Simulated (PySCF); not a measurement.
# wB97X-V/STO-3G run of [BH4]− (borohydride)

What is the vertical ionisation energy of [BH4]− (borohydride) at wB97X-V/STO-3G? The job is set up through a Python script.

The calculation is run with PySCF 2.14.0.

10 further runs of the same task are left out: 1 that didn't finish, 9 set aside as unsound or not needed.

## Step 1: Starting point

[BH4]− has 5 atoms, charge -1, and is taken as a singlet. SMILES: `[BH4-]`. Geometry: relaxed at GFN2-xTB.

Bond lengths: B1–H2 1.228 Å, B1–H3 1.229 Å, B1–H4 1.229 Å, B1–H5 1.229 Å. Angles: H2–B1–H3 109.5°, H2–B1–H4 109.5°, H2–B1–H5 109.5°, H3–B1–H4 109.5°, H3–B1–H5 109.4°, H4–B1–H5 109.5°.

## Step 2: The energy at wB97X-V/STO-3G

input.xyz reads:

```xyz
5

B      0.000100     0.000170    -0.000110
H      0.683660     0.997010     0.217690
H      0.726340    -0.988490    -0.067070
H     -0.600410     0.139700    -1.063360
H     -0.809690    -0.148380     0.912850
```

input.py reads:

```python
from pyscf import gto, dft

system = gto.M(
    atom='input.xyz',
    basis='sto-3g',
    max_memory=1860,
    verbose=4,
    charge=-1,
)

mf = dft.RKS(system, xc='wb97x-v')
mf.conv_tol = 1e-10
mf.nlcgrids.level = 1
mf.grids.level = 5
mf.kernel()
if not mf.converged:
    mf = mf.newton().run(mf.mo_coeff, mf.mo_occ)

etot = mf.e_tot
print('Final energy', etot)
```

Command:

```sh
$ OMP_NUM_THREADS=1 python input.py
```

What it wrote:

```text
PySCF version 2.14.0

[... 76 lines left out ...]
converged SCF energy = -26.8191170426215
Final energy -26.819117042621546
```

Wall time 7.5 s (1 thread of Arm Neoverse V1, shared host); peak memory 0.15 GiB.

## Step 3: Doublet neutral BH4 at the same level

run.py reads:

```python
from pyscf import gto, dft

molecule = gto.M(
    atom=[
    ('B', (0.000100, 0.000170, -0.000110)),
    ('H', (0.683660, 0.997010, 0.217690)),
    ('H', (0.726340, -0.988490, -0.067070)),
    ('H', (-0.600410, 0.139700, -1.063360)),
    ('H', (-0.809690, -0.148380, 0.912850)),
],
    verbose=3,
    max_memory=1860,
    basis='sto-3g',
    spin=1,
)

mf = dft.UKS(molecule)
mf.xc = 'wb97x-v'
mf.grids.level = 5
mf.nlcgrids.level = 1
mf.conv_tol = 1e-10
mf.kernel()
if not mf.converged:
    mf = mf.newton().run(mf.mo_coeff, mf.mo_occ)

etot = mf.e_tot
print('Final energy', etot)
```

Command:

```sh
$ OMP_NUM_THREADS=1 python run.py
```

What it wrote:

```text
converged SCF energy = -26.7421359913299  <S^2> = 0.75324787  2S+1 = 2.0032452
Final energy -26.74213599132992
```

Run time: 16 s. Hardware: 1 thread of Arm Neoverse V1, shared host; peak memory 0.17 GiB.

## Step 4: What came out

At wB97X-V/STO-3G:

| quantity | value |
| --- | --- |
| singlet [BH4]−: total energy | -26.81912 Eh |
| singlet [BH4]−: HOMO energy | -0.94 eV |
| singlet [BH4]−: LUMO energy | 25.39 eV |
| singlet [BH4]−: HOMO–LUMO gap (to an unbound level, set by the basis) | 26.33 eV |
| doublet neutral BH4: total energy | -26.74214 Eh |
| doublet neutral BH4: dipole moment | 0.01 D |
| doublet neutral BH4: HOMO energy (highest over α and β) | -10.46 eV |
| doublet neutral BH4: LUMO energy (lowest over α and β) | -3.22 eV |
| doublet neutral BH4: ⟨S²⟩ | 0.753 |
| vertical detachment energy (to the doublet neutral) | 2.095 eV |

In words: Removing an electron at fixed nuclei costs 2.09 eV (202 kJ/mol). The negative HOMO energy of the first species, 0.94 eV, lies 1.16 eV below that difference. In a minimal basis such a difference can be off by several eV, whatever the method.
